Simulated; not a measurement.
Input file:

```yaml
crystal:
  periodic: [false, false, false]
  atoms:
    - {symbol: Ga, position_ang: [0.000000, 0.000000, -1.788100]}
    - {symbol: S, position_ang: [0.000000, 0.000000, 1.657200]}
    - {symbol: N, position_ang: [0.000000, 0.000000, 0.130900]}
basis:
  gaussian: {orbitals: 6-31G}
magnetization: {spin_polarized: false}
correlation: {method: fic_mrcisd_q, electrons: valence}
output: {forces: true}
```

```sh
$ dft run in.yaml --threads 1 --pin off --events-out ev --progress --plain --max-ram 2393MiB
```

Problem. One thing in this input was set wrong on purpose, beside settings that are merely unusual. What is the gravest fault, and what does the program do?

Solution. Method needs an active space. How the run ends: refused.
```
Error: this correlation method needs an active space: name one as the reference
```

The CCSD(T)/6-31G run behind this (3 atoms in its input) lasted 0.03 s of wall time on one thread of AMD EPYC 9B14. The host was shared, and the program was a development build.
